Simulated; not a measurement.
Two isomers of C5H8O: A = `CC1=CCCO1`, B = `C=C=C(C)OC`.

Program: an electronic-structure code. Geometries: PBE0-D4/def2-TZVP. ΔE: electronic, gas phase. CCSD(T)/CBS is the MP2 limit (def2-TZVPP, def2-QZVPP) plus CCSD(T) − MP2 in def2-TZVPP, frozen cores. Functionals use def2-TZVPP. B3LYP here is the variant with VWN-RPA as its local correlation; programs differ in this. One conformer a species, not always the lowest.

A:

Z-matrix (Å, degrees):
```
C
C 1 1.478
H 1 1.093 2 110.3
H 1 1.093 2 110.6 3 -118.5
H 1 1.089 2 110.6 3 120.5
C 2 1.331 1 131.3 3 -120.1
O 2 1.364 1 114.7 3 58.6
C 6 1.501 2 109.0 1 176.4
H 6 1.079 2 125.3 1 0.5
C 7 1.436 2 106.9 1 172.2
H 8 1.097 6 111.6 2 -107.9
H 8 1.093 6 113.8 2 130.8
H 10 1.095 7 107.7 2 -103.6
H 10 1.090 7 108.0 2 139.0
```

B:

```xyz
14

C    -1.5775   -1.3245    1.8469
C    -0.9077   -0.6348    0.9724
C    -0.2909    0.0853    0.0708
C    -0.5510   -0.0517   -1.3954
O     0.5787    1.0649    0.4818
C     1.8329    1.0771   -0.1642
H    -2.5051   -0.9521    2.2748
H    -1.2334   -2.2962    2.1915
H     0.3276   -0.4203   -1.9327
H    -1.3673   -0.7520   -1.5649
H    -0.8229    0.9183   -1.8230
H     2.4232    1.8496    0.3273
H     2.3451    0.1137   -0.0573
H     1.7484    1.3229   -1.2281
```

Task: Which is lower in electronic energy at CCSD(T)/CBS, and by how much? (An estimate is asked.)

Result: the program gave: A, by 162.9 kJ/mol.

Task: Give E(B) − E(A) in kJ/mol with CCSD/def2-TZVPP, ωB97M-V, MP2/def2-TZVPP, PBE-D4, B3LYP-D4, PBE0-D4, B2PLYP. (Best estimate.)

Result: Computed: CCSD/def2-TZVPP 163.2, ωB97M-V 162.5, MP2/def2-TZVPP 172.9, PBE-D4 155.4, B3LYP-D4 144.5, PBE0-D4 171.1, B2PLYP 152.6. None reverses the order clearly.

Largest T1 diagnostic: 0.012.

In def2-TZVPP, CCSD(T) changes the Hartree–Fock value by +5.4 kJ/mol (the triples alone add −1.5 kJ/mol) and MP2 changes it by +16.6 kJ/mol. From PBE to PBE0 (25 % exact exchange), in def2-TZVPP and without D4, E(B) − E(A) moves by +16.2 kJ/mol.

Wall times of runs on species here (14 atoms): PBE-D4/def2-TZVPP single point (2 runs), 2.6 to 3.3 s each; B3LYP-D4/def2-TZVPP single point (2 runs), 6 to 6.5 s each; B97M-V/def2-TZVPP single point, 12 s; MP2/def2-QZVPP single point (2 runs), 36 to 39 s each; PBE0-D4/def2-TZVP relaxation (2 runs), 29 to 54 s each; CCSD(T)/def2-TZVPP single point (2 runs), 9.2 to 16 min each. They ran on 4 threads of Arm Neoverse V1 or Intel Xeon Platinum 8488C. The hosts were shared with other jobs. The program was a development build.
